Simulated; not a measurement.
# BLYP/6-31G(d) (spherical functions) run of C4H6S (2,5-dihydrothiophene)

What is the vertical ionisation energy of C4H6S (2,5-dihydrothiophene) at BLYP/6-31G* (spherical functions)? 

Program for the calculation: unnamed code.

59 further runs of the same task are left out: 59 set aside as unsound or not needed. Runs told in other sessions of the task aren't counted.

**1. Starting point**

The species is C4H6S (11 atoms), meant as a singlet with charge 0. SMILES: `C1=CCSC1`. The shape is that of a PBE0-D4/def2-TZVP optimisation. This is one conformer, not always the lowest.

Bond lengths: C1–C2 1.324 Å, C2–C3 1.492 Å, C3–S4 1.820 Å, C1–C5 1.492 Å, S4–C5 1.820 Å, C1–H6 1.085 Å, C2–H7 1.085 Å, C3–H8 1.094 Å, C3–H9 1.094 Å, C5–H10 1.094 Å, C5–H11 1.094 Å. Some angles: C1–C2–C3 117.0°, C2–C1–C5 117.0°, C2–C3–S4 105.6°, C3–S4–C5 94.7°, C1–C5–S4 105.6°, C1–C2–H7 123.1°, C3–C2–H7 119.9°, C2–C1–H6 123.1°, C5–C1–H6 119.9°, C2–C3–H8 111.7°.

**2. The energy at BLYP/6-31G(d) (spherical functions)**

File molecule.yaml:

```yaml
basis:
  gaussian:
    orbitals: 6-31G_st_-spherical.json
crystal:
  periodic: [false, false, false]
  atoms:
    - symbol: C
      position_ang: [0.296770, 1.008890, -0.199060]
    - symbol: C
      position_ang: [0.410020, 0.329960, 0.931960]
    - symbol: C
      position_ang: [-0.090630, -1.075180, 0.931040]
    - symbol: S
      position_ang: [-0.722310, -1.370020, -0.750060]
    - symbol: C
      position_ang: [-0.319610, 0.297940, -1.356520]
    - symbol: H
      position_ang: [0.627710, 2.036170, -0.309910]
    - symbol: H
      position_ang: [0.842390, 0.748930, 1.834540]
    - symbol: H
      position_ang: [0.705260, -1.789120, 1.163490]
    - symbol: H
      position_ang: [-0.890310, -1.220880, 1.663500]
    - symbol: H
      position_ang: [0.368070, 0.232880, -2.205080]
    - symbol: H
      position_ang: [-1.227380, 0.800440, -1.703890]
output:
  orbitals: {seedname: orbitals}
hamiltonian:
  xc: {name: BLYP}
accuracy: high
```

The basis set 6-31G* is read from a file made from the Basis Set Exchange's data (not shown).

Launch:

```sh
$ dft run molecule.yaml --threads 1 --pin off --max-ram 3480MiB --events-out events.jsonl --progress --plain --runs-dir runs
```

Output:

```text
Warning: RAYON_NUM_THREADS=1 ignored (pool sized by the plan → 1); use --threads N
Functional definition: BLYP
  name "BLYP"
  parameter beta = 0.0042
  parameter a = 0.04918
  parameter b = 0.132
  parameter c = 0.2533
  parameter d = 0.349
  exchange = b88_x(beta = beta)
  correlation = lyp_c(a = a, b = b, c = c, d = d)
2142 factors; integrals over basis functions are off by at most 3.7e-9 eV
mean field evaluation 1: about -15068.2612 eV, gradient 5.9e1 eV
mean field evaluation 2: about -15054.7189 eV, gradient 9.2e1 eV
mean field evaluation 4: about -15077.3872 eV, gradient 2.5e0 eV
mean field evaluation 8: about -15077.3952 eV, gradient 4.2e-2 eV
mean field evaluation 16: about -15077.3952 eV, gradient 4.2e-6 eV
mean field -15077.39520675 eV, -554.0840540224 hartree, gradient 5.0e-8 eV, S^2 0.000000; 0 other end points of the search recorded, 0 dependent functions left out
reference -15077.39525627 eV, -554.0840558422 hartree; 23, 23 occupied and 63, 63 virtual orbitals, 2142 factors
Total energy: -15077.39525627 eV, -554.0840558422 hartree
```

It took 6.6 s on 1 thread of Arm Neoverse V2, shared host; peak memory 0.24 GiB.

**3. The doublet cation at the same level**

File in.yaml:

```yaml
crystal:
  periodic: [false, false, false]
  atoms:
    - {symbol: C, position_ang: [0.296770, 1.008890, -0.199060]}
    - {symbol: C, position_ang: [0.410020, 0.329960, 0.931960]}
    - {symbol: C, position_ang: [-0.090630, -1.075180, 0.931040]}
    - {symbol: S, position_ang: [-0.722310, -1.370020, -0.750060]}
    - {symbol: C, position_ang: [-0.319610, 0.297940, -1.356520]}
    - {symbol: H, position_ang: [0.627710, 2.036170, -0.309910]}
    - {symbol: H, position_ang: [0.842390, 0.748930, 1.834540]}
    - {symbol: H, position_ang: [0.705260, -1.789120, 1.163490]}
    - {symbol: H, position_ang: [-0.890310, -1.220880, 1.663500]}
    - {symbol: H, position_ang: [0.368070, 0.232880, -2.205080]}
    - {symbol: H, position_ang: [-1.227380, 0.800440, -1.703890]}
basis:
  gaussian:
    orbitals: 6-31G_st_-spherical.json
hamiltonian:
  xc: {name: BLYP}
total_charge: 1
accuracy: high
output: {orbitals: {seedname: orbitals}}
magnetization:
  spin_polarized: true
  initial_magnetization: 1
```

The basis set 6-31G* is read from a file made from the Basis Set Exchange's data (not shown).

Launch:

```sh
$ dft run in.yaml --threads 1 --pin off --max-ram 3480MiB --events-out events.jsonl --progress --plain --runs-dir runs
```

Output, cut to the lines that bear on the results:

```text
Warning: RAYON_NUM_THREADS=1 ignored (pool sized by the plan → 1); use --threads N
[... 9 set-up lines as earlier in the session ...]
2142 factors; integrals over basis functions are off by at most 3.7e-9 eV
mean field evaluation 1: about -15050.5158 eV, gradient 6.0e1 eV
mean field evaluation 2: about -15000.4313 eV, gradient 1.1e2 eV
mean field evaluation 4: about -15064.5086 eV, gradient 2.6e1 eV
mean field evaluation 8: about -15069.5325 eV, gradient 1.6e-1 eV
mean field evaluation 16: about -15069.5207 eV, gradient 2.4e-4 eV
mean field -15069.52069985 eV, -553.7946712315 hartree, gradient 8.7e-8 eV, S^2 0.751547; 1 other end points of the search recorded, 0 dependent functions left out
reference -15069.52074693 eV, -553.7946729616 hartree; 23, 22 occupied and 63, 64 virtual orbitals, 2142 factors
Total energy: -15069.52074693 eV, -553.7946729616 hartree
```

It took 11 s on 1 thread of Arm Neoverse V2, shared host; peak memory 0.3 GiB.

**4. Outcome**

Level: BLYP/6-31G* (spherical functions).

| quantity | value |
| --- | --- |
| singlet C4H6S: total energy | -554.08406 Eh |
| singlet C4H6S: HOMO energy | -4.59 eV |
| singlet C4H6S: LUMO energy | -0.18 eV |
| singlet C4H6S: HOMO–LUMO gap | 4.42 eV |
| doublet cation: total energy | -553.79467 Eh |
| doublet cation: HOMO energy (highest over α and β) | -11.63 eV |
| doublet cation: LUMO energy (lowest over α and β) | -11.01 eV |
| doublet cation: ⟨S²⟩ | 0.752 |
| vertical ionisation energy (to the doublet cation) | 7.875 eV |

The vertical ionisation energy comes to 7.87 eV (760 kJ/mol). −ε(HOMO) before ionisation, 4.59 eV, is 3.28 eV below this ionisation energy.
